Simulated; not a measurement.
Input for the program: U-B3LYP/cc-pVTZ on NH, 2S+1 = 3, a point of a bond scan (R = 1.563 Å).

Input:
```yaml
crystal:
  periodic: [false, false, false]
  atoms:
    - {symbol: N, position_ang: [-0.00000000, -0.00000000, -0.13023578]}
    - {symbol: H, position_ang: [0.00000000, 0.00000000, 1.43259361]}
basis:
  gaussian:
    orbitals: cc-pVTZ
hamiltonian:
  xc: {name: B3LYP}
magnetization: {spin_polarized: true, initial_magnetization: 2}
```

Output:

```
WARN dft: RAYON_NUM_THREADS=1 ignored (pool sized by the plan → 1); use --threads N
Functional definition: B3LYP
integrals: 0.00 GiB planned
235 factors; their error is unknown
mean field: 0.08 GiB planned
mean field evaluation 1: about -1500.4937 eV, gradient 1.2e1 eV
mean field evaluation 2: about -1499.0082 eV, gradient 2.0e1 eV
mean field evaluation 4: about -1501.3017 eV, gradient 4.2e-1 eV
mean field evaluation 8: about -1501.3102 eV, gradient 3.2e-2 eV
mean field evaluation 16: about -1501.3074 eV, gradient 1.9e-5 eV
mean field -1501.30742262 eV, -55.1720301585 hartree, gradient 1.9e-5 eV, S^2 2.063654; 0 other end points of the search recorded, 0 dependent functions left out
reference -1501.30756257 eV, -55.1720353017 hartree; 5, 3 occupied and 39, 41 virtual orbitals, 235 factors
Total energy: -1501.30756257 eV, -55.1720353017 hartree
```

Self-consistency was reached.

Cost: very roughly 0.6 core-seconds.
